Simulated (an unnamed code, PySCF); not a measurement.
Molecule: C$_{5}$H$_{11}$N, charge 0, multiplicity 1. SMILES: NC1CCCC1
Coordinates optimised at B3LYP-D3(BJ)/def2-TZVP (unnamed code):
```xyz
17

C     -1.6562     0.2564     0.2383
C     -1.2088    -1.1684    -0.1983
C      0.2973    -1.0564    -0.4958
C      0.7641     0.1354     0.3413
C     -0.3883     1.1266     0.1732
N      2.0390     0.6776    -0.1213
H     -2.0545     0.2328     1.2540
H     -2.4473     0.6522    -0.3987
H     -1.3896    -1.8842     0.6053
H     -1.7632    -1.5258    -1.0661
H      0.4714    -0.8141    -1.5475
H      0.8442    -1.9749    -0.2733
H      0.7962    -0.1784     1.3981
H     -0.3798     1.9223     0.9209
H     -0.2852     1.5948    -0.8093
H      2.3091     1.4809     0.4351
H      2.7774    -0.0101    -0.0217
```


Property: enthalpy of formation at 298 K (from the atomisation energy, B3LYP-D3(BJ)/def2-TZVP harmonic zero-point and thermal terms from PySCF, and the atoms' enthalpies of formation in the G2/97 table; no spin-orbit terms, and no core term in the frozen-core levels), in eV. Cores are frozen in the correlated levels unless marked. UHF or UKS for open shells. Spin-orbit coupling is left out. Non-relativistic. The coupled-cluster limit lacks core correlation, which all-electron functionals hold. CBS marks a two-point X^-3 extrapolation of the correlation energy; Hartree-Fock from the larger set.

```tsv
level	program	enthalpy of formation at 298 K (eV)
HF/cc-pVDZ	unnamed code	18.81
PBE-D4/def2-TZVPD	unnamed code + dftd4	-2.03
BLYP/def2-TZVPD	unnamed code	0.65
PBE0/def2-QZVPP	unnamed code	-0.88
HSE06-D3(BJ)/def2-TZVPD	unnamed code + dftd3	-1.09
CAM-B3LYP-D4/def2-TZVPD	unnamed code + dftd4	-0.81
B2PLYP/def2-TZVPD	unnamed code	0.47
```

What does CCSD(T)/CBS(cc-pVTZ,cc-pVQZ) (unnamed code) give?

-0.40 eV, so B2PLYP/def2-TZVPD differs from it by 0.87 eV.
